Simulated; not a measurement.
Smallest direct gap on the k points sampled of rock-salt LiI at several levels of theory

No measured value is used here.

```tsv
level (code)	value (eV)
LDA+SOC	3.68
RPBE	4.45
r²SCAN+SOC	?
B3LYP (VWN-RPA form)	5.80
G0W0@HSE06	6.45 ± 0.004
```

**Question.** Complete the blanks.

**Answer.** 
- r²SCAN+SOC, value (eV): 4.81

Computed values are for a static lattice. Levels without +SOC have no spin–orbit coupling; where heavier elements are present it shifts gaps, mostly down, and can invert bands.  A ± on a computed value is a rough bar: the spread of its extrapolation, a floor set from checks against published values, or a statistical error. G0W0@HSE06: GW on a hybrid start was not checked against another program. Values are at the measured cell. Cutoffs and k meshes differ between the levels. The program's density-functional and Hartree–Fock values are scalar-relativistic unless marked +SOC, with PAW data made under PBE.
